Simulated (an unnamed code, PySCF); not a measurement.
Wanted: the gas-phase enthalpy of formation of CCNCC [N-ethylethanamine] at 298 K. Reaction (SMILES): CCNCC + 2 C (CH4) + N (NH3) → 2 CC (C2H6) + 2 CN (CH5N) [methanamine]; bond separation energy.

Each molecule is optimised on its own at B3LYP-D3(BJ)/def2-TZVP (unnamed code), one conformer each, not searched for the lowest. Cores are frozen in the correlated levels unless marked. Open shells are spin-unrestricted. No spin-orbit coupling. Non-relativistic. Basis-set limits of correlation are two-point, X^-3; Hartree-Fock from the larger set. The bracket is a focal-point correction in the basis named. Thermal terms are rigid-rotor harmonic-oscillator values from B3LYP-D3(BJ) frequencies (unnamed code or PySCF) at 298.15 K and 1 atm. 1 Eh = 627.5095 kcal/mol. PBE is always shown; the other two functionals were drawn at random. The atomisation route leaves out scalar relativity and anharmonic zero-point terms, the atoms' spin-orbit terms, and in the frozen-core level the core correlation. Atomic data: G2/97 table in ASE.

Tabulated enthalpies of formation of the partners: C (CH4) -17.8 kcal/mol, ATcT 1.112; CC (C2H6) -20.0 kcal/mol, ATcT 1.112; CN (CH5N) -5.0 kcal/mol, ATcT 1.112; N (NH3) -10.9 kcal/mol, ATcT 1.112. G2/97 and CRC values are older and not checked against later work.

```json
[
 {"level": "PBE/def2-TZVPD (unnamed code)", "computed ΔH of the reaction (kcal/mol)": "10.3", "ΔHf by atomisation and measured atoms (kcal/mol)": "-35.2"},
 {"level": "wB97M-V/def2-TZVPD (unnamed code)", "computed ΔH of the reaction (kcal/mol)": "12.2", "ΔHf by atomisation and measured atoms (kcal/mol)": "-18.2"},
 {"level": "wB97X-V/def2-TZVPD (unnamed code)", "computed ΔH of the reaction (kcal/mol)": "11.6", "ΔHf by atomisation and measured atoms (kcal/mol)": "-17.8"},
 {"level": "RI-MP2/CBS(cc-pVTZ,cc-pVQZ)+[CCSD(T)-MP2]/cc-pVTZ (unnamed code)", "computed ΔH of the reaction (kcal/mol)": "12.9", "ΔHf by atomisation and measured atoms (kcal/mol)": "-16.0"}
]
```

Question: Derive ΔHf from the reaction at each level, and compare how far the levels part by the two routes.

Answer: 
The partners sum to -3.5 kcal/mol (products minus other reactants), so ΔHf = (-3.5 - ΔH):
- PBE/def2-TZVPD: -13.8; errors +3.5 by the reaction, -17.9 by atomisation
- wB97M-V/def2-TZVPD: -15.7; errors +1.6 by the reaction, -0.9 by atomisation
- wB97X-V/def2-TZVPD: -15.1; errors +2.2 by the reaction, -0.5 by atomisation
- RI-MP2/CBS(cc-pVTZ,cc-pVQZ)+[CCSD(T)-MP2]/cc-pVTZ: -16.4; errors +0.9 by the reaction, +1.3 by atomisation
All levels span 2.6 kcal/mol by the reaction and 19.2 by atomisation; without PBE they span 1.3 and 2.2. The errors are against the measured -17.3 kcal/mol (CRC Handbook).
